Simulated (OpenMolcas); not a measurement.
# PH3 (phosphine): a chain of runs

Wanted: the energy (HF/STO-3G), then the energy (FCI/STO-3G), then the vertical excitations of PH3 (phosphine). 

Program for the calculation: OpenMolcas 26.06.

1 further run of the same task is left out (set aside as unsound or not needed).

## 1. The system as given

PH3: 4 atoms, total charge 0, spin state singlet. SMILES: `P`. Geometry: relaxed at PBE0-D4/def2-TZVP.

Bond lengths: P1–H2 1.420 Å, P1–H3 1.420 Å, P1–H4 1.420 Å. Angles: H2–P1–H3 93.1°, H2–P1–H4 93.1°, H3–P1–H4 93.1°.

## 2. The energy at HF/STO-3G (run 1)

Input file step1.input:

```
&GATEWAY
  BasLib=$CurrDir
  Coord
  4
  bohr
  P      0.65384524    -0.61699558    -0.62890085
  H      1.19222821    -0.06425069     1.94074873
  H     -1.90011962    -1.25288842    -0.10809233
  H      0.05423514     1.93413469    -1.20356657
  Basis=STO-3G
  Group=NoSym

&SEWARD

&SCF
  PrOrbitals=1 1
```

The basis set STO-3G is read from a file made from the Basis Set Exchange's data (not shown).

Started as:

```bash
$ export MOLCAS_MEM=1860
$ pymolcas step1.input > step1.log
```

The program printed:

```text
--- Start Module: gateway ---
[...]
--- Stop Module: gateway /rc=_RC_ALL_IS_WELL_ ---
--- Start Module: seward ---
[...]
      Basis functions           12
--- Stop Module: seward /rc=_RC_ALL_IS_WELL_ ---
--- Start Module: scf ---
[...]
       Convergence after   7 Iterations
[...]
::    Total SCF energy                               -338.6336401788
[...]
      Total spin, S                                     0.0000000000
[...]
      Total electronic charge=   18.000000
      Total            charge=   -0.000000
[...]
      Dipole Moment (debye):
      Origin of the operator (angstrom)=    0.3050   -0.2878   -0.2933
                   X= -3.1565E-01               Y=  2.9798E-01               Z=  3.0341E-01           Total=  5.2961E-01
      Quadrupole Moment (debye*angstrom):
[...]
--- Stop Module: scf /rc=_RC_ALL_IS_WELL_ ---
[...]
```

Wall time 1.5 s (1 thread of Arm Neoverse V1, shared host); peak memory 0.37 GiB.

## 3. A single-point energy at FCI/STO-3G (run 2)

Input file step2.input:

```
&GATEWAY
BasLib = $CurrDir
Coord
4
bohr
P      0.65384524    -0.61699558    -0.62890085
H      1.19222821    -0.06425069     1.94074873
H     -1.90011962    -1.25288842    -0.10809233
H      0.05423514     1.93413469    -1.20356657
Basis = STO-3G
Group = NoSym
&SEWARD
&RASSCF
FileOrb = $CurrDir/step1.ScfOrb
Spin = 1
Nactel = 8 0 0
Inactive = 5
Ras2 = 7
CIRoot = 3 3 1
OrbListing = Nothing
OrbAppear = Compact
CIOnly
```

The basis set STO-3G is read from a file made from the Basis Set Exchange's data (not shown).

Started as:

```bash
$ export MOLCAS_MEM=1860
$ pymolcas step2.input > step2.log
```

The program printed:

```text
--- Start Module: gateway ---
[...]
--- Stop Module: gateway /rc=_RC_ALL_IS_WELL_ ---
--- Start Module: seward ---
[...]
      Basis functions           12
--- Stop Module: seward /rc=_RC_ALL_IS_WELL_ ---
[...]
      Number of active orbitals                  7
[...]
      Spin quantum number                      0.0
[...]
      Active orbitals                            7
[...]
      Number of CSFs                           490
[...]
      Number of root(s) required                 3
[...]
      printout of CI-coefficients larger than  0.05 for root  1
      energy=    -338.697264
      conf/sym  1111111     Coeff  Weight
             1  2222000   0.97487 0.95038
            20  22udu0d  -0.05445 0.00296
            43  2u2d0ud   0.05444 0.00296
            71  2202200  -0.08107 0.00657
            92  2ud2ud0   0.06053 0.00366
           117  u2d2u0d   0.05147 0.00265
[...]
      Natural orbitals and occupation numbers for root  1
      sym 1:   1.993464   1.966528   1.966522   1.973517   0.036688   0.036680   0.026601
      Natural orbitals and occupation numbers for root  2
      sym 1:   1.979617   1.937723   1.958917   1.038110   0.966558   0.080536   0.038538
      Natural orbitals and occupation numbers for root  3
      sym 1:   1.979915   1.964146   1.932876   1.042371   0.075240   0.960472   0.044980
      ************************************************************************************************************************
      *                                                    Final results                                                     *
[...]
::    RASSCF root number  1 Total energy:   -338.69726353
::    RASSCF root number  2 Total energy:   -338.25017478
::    RASSCF root number  3 Total energy:   -338.25011085
[...]
      Total electronic charge=   18.000000
      Total            charge=   -0.000000
[...]
```

Wall time 1.9 s (1 thread of Arm Neoverse V1, shared host); peak memory 0.37 GiB.

The roots found:

| excited state | energy (eV) |
| --- | --- |
| 1 | 12.166 |
| 2 | 12.168 |

## 4. The excited states at FCI/STO-3G (run 3)

Input file step3.inp:

```
&GATEWAY
 BasLib
 $CurrDir
 Coord
 4
 bohr
 P      0.65384524    -0.61699558    -0.62890085
 H      1.19222821    -0.06425069     1.94074873
 H     -1.90011962    -1.25288842    -0.10809233
 H      0.05423514     1.93413469    -1.20356657
 Basis
 STO-3G
 Group
 NoSym

&SEWARD

&RASSCF
 FileOrb
 $CurrDir/step1.ScfOrb
 Spin
 1
 Nactel
 8 0 0
 Inactive
 5
 Ras2
 7
 CIRoot
 4 4 1
 OrbListing
 Nothing
 OrbAppear
 Compact
 CIOnly

&RASSI
 NrOfJobIphs
 1 all
```

The basis set STO-3G is read from a file made from the Basis Set Exchange's data (not shown).

Started as:

```bash
$ export MOLCAS_MEM=1860
$ pymolcas step3.inp > step3.log
```

The program printed:

```text
[...]
      Basis functions           12
[...]
      Number of active orbitals                  7
[...]
      Spin quantum number                      0.0
[...]
      Active orbitals                            7
[...]
      Number of CSFs                           490
[...]
      Number of root(s) required                 4
[...]
      Natural orbitals and occupation numbers for root  1
      sym 1:   1.993464   1.966528   1.966522   1.973517   0.036688   0.036680   0.026601
      Natural orbitals and occupation numbers for root  2
      sym 1:   1.979617   1.937723   1.958917   1.038110   0.966559   0.080536   0.038538
      Natural orbitals and occupation numbers for root  3
      sym 1:   1.979915   1.964146   1.932876   1.042371   0.075240   0.960472   0.044980
      Natural orbitals and occupation numbers for root  4
      sym 1:   1.978839   1.892964   1.892849   1.072720   0.158734   0.158575   0.845319
      ************************************************************************************************************************
      *                                                    Final results                                                     *
[...]
::    RASSCF root number  1 Total energy:   -338.69726353
::    RASSCF root number  2 Total energy:   -338.25017478
[...]
      Dipole Moment (debye):
      Origin of the operator (angstrom)=    0.3050   -0.2878   -0.2933
                   X=  1.3445E+00               Y= -1.2689E+00               Z= -1.2933E+00           Total=  2.2562E+00
      Quadrupole Moment (debye*angstrom):
[...]
::    RASSI State    1     Total energy:    -338.69726352839456
::    RASSI State    2     Total energy:    -338.25017477916805
::    RASSI State    3     Total energy:    -338.25011085482902
::    RASSI State    4     Total energy:    -338.15684862204711
[...]
```

Run time: 2.5 s. Hardware: 1 thread of Arm Neoverse V1, shared host; peak memory 0.37 GiB.

The roots found:

| excited state | energy (eV) | strength |
| --- | --- | --- |
| 1 | 12.166 | 0.1633 |
| 2 | 12.168 | 0.1633 |
| 3 | 14.705 | 0.0065 |

## 5. What came out

```
                                                            quantity          value
                                      run 1, HF/STO-3G: total energy  -338.63364 Eh
                                     run 1, HF/STO-3G: dipole moment         0.53 D
                                       run 1, HF/STO-3G: HOMO energy       -8.16 eV
                                       run 1, HF/STO-3G: LUMO energy       12.82 eV
                                     run 1, HF/STO-3G: HOMO–LUMO gap       20.98 eV
                                     run 2, FCI/STO-3G: total energy  -338.69726 Eh
                       run 2, FCI/STO-3G: dipole moment (CI density)         0.56 D
run 2, FCI/STO-3G: lowest excitation energy within this active space       12.17 eV
```

In words: Excitation energies in a minimal basis are rough. The brightest of the 3 transitions from the ground state lies at 12.17 eV (102 nm, f = 0.327, degenerate roots summed). Mulliken charges (run 3, FCI/STO-3G) run from -0.11 on H2 to +0.32 on P1.
